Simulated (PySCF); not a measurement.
**HBS (SMILES B=S) at QCISD(T)/STO-6G**

What is the energy change on altering one bond length of HBS at QCISD(T)/STO-6G? Input form: a Python script.

The calculation is run with PySCF 2.14.0.

9 further runs of the same task are left out: 9 set aside as unsound or not needed.

**1. The structure to begin with**

HBS has 3 atoms, charge 0, and is taken as a singlet. SMILES: `B=S`. The shape is that of a PBE0-D4/def2-TZVP optimisation.

Bond lengths: B1–S2 1.598 Å, B1–H3 1.175 Å. Angles: S2–B1–H3 180.0°.

**2. The energy at QCISD(T)/STO-6G**

input.py reads:

```python
from pyscf import gto, cc

molecule = gto.M(
    atom='B -0.038660 -0.014560 0.134750; S 0.399170 0.147640 -1.393290; H -0.360510 -0.133080 1.258530',
    basis='sto-6g',
    verbose=4,
    max_memory=1860,
)

mf = molecule.RHF()
mf.conv_tol = 1e-10
mf.kernel()
if not mf.converged:
    mf = mf.newton().run(mf.mo_coeff, mf.mo_occ)

mycc = cc.QCISD(mf, frozen=6)
mycc.kernel()
e_t = mycc.qcisd_t()
e_final = mycc.e_tot + e_t
print('E = %.10f Eh' % e_final)
```

Run with:

```sh
$ OMP_NUM_THREADS=1 python input.py
```

What it wrote:

```text
PySCF version 2.14.0

[INPUT] num. atoms = 3
[INPUT] num. electrons = 22
[INPUT] charge = 0
[INPUT] spin (= nelec alpha-beta = 2S) = 0
[INPUT] symmetry False subgroup None
[INPUT] Mole.unit = angstrom
[INPUT] Symbol           X                Y                Z      unit          X                Y                Z       unit  Magmom
[INPUT]  1 B     -0.038660000000  -0.014560000000   0.134750000000 AA   -0.073056811976  -0.027514412374   0.254640595285 Bohr   0.0
[INPUT]  2 S      0.399170000000   0.147640000000  -1.393290000000 AA    0.754321977143   0.278999165031  -2.632936512095 Bohr   0.0
[INPUT]  3 H     -0.360510000000  -0.133080000000   1.258530000000 AA   -0.681265165167  -0.251484752657   2.378277019549 Bohr   0.0

nuclear repulsion = 31.8010848419822
number of shells = 9
number of NR pGTOs = 90
number of NR cGTOs = 15
basis = sto-6g
ecp = {}

******** <class 'pyscf.scf.hf.RHF'> ********
method = RHF
initial guess = minao
damping factor = 0
level_shift factor = 0
DIIS = <class 'pyscf.scf.diis.CDIIS'>
diis_start_cycle = 1
diis_space = 8
diis_damp = 0
SCF conv_tol = 1e-10
SCF conv_tol_grad = None
SCF max_cycles = 50
direct_scf = True
direct_scf_tol = 1e-13
Set gradient conv threshold to 1e-05
Initial guess from minao.
init E= -421.256610197693
  HOMO = -0.300762745302247  LUMO = 0.180992392699684  gap/eV = 13.10923
cycle= 1 E= -421.264037721579  delta_E= -0.00743  |g|= 0.468  |ddm|= 2.15
  HOMO = -0.248483214990419  LUMO = 0.226981229708403  gap/eV = 12.93805
cycle= 2 E= -421.291710225956  delta_E= -0.0277  |g|= 0.463  |ddm|= 1.33
  HOMO = -0.283947661210696  LUMO = 0.279277155976944  gap/eV = 15.32613
cycle= 3 E= -421.363670000536  delta_E= -0.072  |g|= 0.0272  |ddm|= 0.626
  HOMO = -0.294740790105611  LUMO = 0.284263353100639  gap/eV = 15.75551
cycle= 4 E= -421.364136127441  delta_E= -0.000466  |g|= 0.00362  |ddm|= 0.0768
  HOMO = -0.292214416662372  LUMO = 0.282230815616156  gap/eV = 15.63145
cycle= 5 E= -421.364147973522  delta_E= -1.18e-05  |g|= 0.00164  |ddm|= 0.0129
  HOMO = -0.292581591232511  LUMO = 0.282744603050574  gap/eV = 15.65542
cycle= 6 E= -421.364149237433  delta_E= -1.26e-06  |g|= 0.000502  |ddm|= 0.00397
  HOMO = -0.292770845833774  LUMO = 0.282870451925921  gap/eV = 15.66400
cycle= 7 E= -421.364149347543  delta_E= -1.1e-07  |g|= 1.37e-05  |ddm|= 0.00146
  HOMO = -0.292767023807985  LUMO = 0.282865610487869  gap/eV = 15.66376
cycle= 8 E= -421.364149347633  delta_E= -9.04e-11  |g|= 5.39e-07  |ddm|= 4.29e-05
  HOMO = -0.29276670743825  LUMO = 0.282865583918138  gap/eV = 15.66375
Extra cycle  E= -421.364149347634  delta_E= -5.12e-13  |g|= 1.45e-07  |ddm|= 1.22e-06
converged SCF energy = -421.364149347634

******** <class 'pyscf.cc.qcisd.QCISD'> ********
QCISD nocc = 5, nmo = 9
frozen orbitals 6
max_cycle = 50
direct = 0
conv_tol = 1e-07
conv_tol_normt = 1e-05
diis_space = 6
diis_start_cycle = 0
diis_start_energy_diff = 1e+09
Init t2, MP2 energy = -421.469113361816  E_corr(MP2) -0.104964014182383
Init E_corr(QCISD) = -0.104964014182397
cycle = 1  E_corr(QCISD) = -0.103356809864739  dE = 0.00160720432  norm(t1,t2) = 0.0908175
cycle = 2  E_corr(QCISD) = -0.115660915780463  dE = -0.0123041059  norm(t1,t2) = 0.0349813
cycle = 3  E_corr(QCISD) = -0.115514387999275  dE = 0.000146527781  norm(t1,t2) = 0.0175439
cycle = 4  E_corr(QCISD) = -0.118883306921159  dE = -0.00336891892  norm(t1,t2) = 0.00876509
cycle = 5  E_corr(QCISD) = -0.118867266420004  dE = 1.60405012e-05  norm(t1,t2) = 0.00109657
cycle = 6  E_corr(QCISD) = -0.118875548365308  dE = -8.2819453e-06  norm(t1,t2) = 0.000169853
cycle = 7  E_corr(QCISD) = -0.118875763039903  dE = -2.14674595e-07  norm(t1,t2) = 5.30887e-05
cycle = 8  E_corr(QCISD) = -0.118874404814819  dE = 1.35822508e-06  norm(t1,t2) = 1.43368e-05
cycle = 9  E_corr(QCISD) = -0.118874353617909  dE = 5.11969107e-08  norm(t1,t2) = 3.73791e-06
QCISD converged
E(QCISD) = -421.4830237012519  E_corr = -0.1188743536179085
QCISD(T) correction = -0.00260843131733886
E = -421.4856321326 Eh
```

It took 0.99 s on 1 thread of Arm Neoverse V1, shared host; peak memory 0.12 GiB.

**3. The distorted shape, same level**

job.py reads:

```python
from pyscf import gto, scf, cc

molecule = gto.M(
    atom='B 0.540678 0.198779 -1.888083; S 0.978508 0.360979 -3.416123; H -0.360510 -0.133080 1.258530',
    charge=0,
    max_memory=1860,
    verbose=3,
    spin=0,
    basis='sto-6g',
)

mf = scf.RHF(molecule)
mf.conv_tol = 1e-10
mf.kernel()
if not mf.converged:
    mf = mf.newton().run(mf.mo_coeff, mf.mo_occ)

mycc = cc.QCISD(mf, frozen=6)
mycc.kernel()
e_t = mycc.qcisd_t()
energy = mycc.e_tot + e_t
print(f'total energy: {energy:.8f} hartree')
```

Run with:

```sh
$ OMP_NUM_THREADS=1 python job.py
```

What it wrote:

```text
converged SCF energy = -420.951791554588
E(QCISD) = -421.2739252577067  E_corr = -0.322133703118299
QCISD(T) correction = -0.0168197038337405
total energy: -421.29074496 hartree
```

It took 0.88 s on 1 thread of Arm Neoverse V1, shared host; peak memory 0.1 GiB.

**4. What came out**

At QCISD(T)/STO-6G, 6 core orbitals frozen:

| quantity | value |
| --- | --- |
| first shape: total energy | -421.48563 Eh |
| first shape: dipole moment (Hartree–Fock density) | 0.96 D |
| first shape: HOMO energy (Hartree–Fock orbitals) | -7.97 eV |
| first shape: LUMO energy (Hartree–Fock orbitals) | 7.70 eV |
| first shape: HOMO–LUMO gap (Hartree–Fock orbitals) | 15.66 eV |
| first shape: correlation energy (6 core orbitals frozen) | -121.5 mEh |
| first shape: (T) correction | -2.61 mEh |
| first shape: T1 diagnostic | 0.034 |
| distorted shape: total energy | -421.29074 Eh |
| distorted shape: dipole moment (Hartree–Fock density) | 0.71 D |
| distorted shape: HOMO energy (Hartree–Fock orbitals) | -5.11 eV |
| distorted shape: LUMO energy (Hartree–Fock orbitals) | 0.58 eV |
| distorted shape: HOMO–LUMO gap (Hartree–Fock orbitals) | 5.69 eV |
| distorted shape: correlation energy (6 core orbitals frozen) | -339.0 mEh |
| distorted shape: (T) correction | -16.82 mEh |
| distorted shape: T1 diagnostic | 0.045 |
| energy change with the B1–H3 bond stretched from 1.175 to 3.290 Å | 5.303 eV |

In words: One bond (distorted shape) is far stretched, which a spin-restricted single reference describes badly; perturbation theory on it can break down and give far too much correlation. With the B1–H3 bond stretched from 1.175 to 3.290 Å the energy rises by 5.30 eV (122 kcal/mol). The first shape isn't relaxed at this level, so the change isn't measured from a minimum. A restricted reference can't describe the breaking bond well at this length. The minimal basis adds a large error of its own. The T1 diagnostic (first shape) of 0.034 is above the customary mark for such species, so a single reference may not serve. The triples (first shape) make up 2.1 % of the correlation energy. The T1 diagnostic (distorted shape) of 0.045 is above the customary mark for such species, so a single reference may not serve. The triples (distorted shape) make up 5.0 % of the correlation energy.
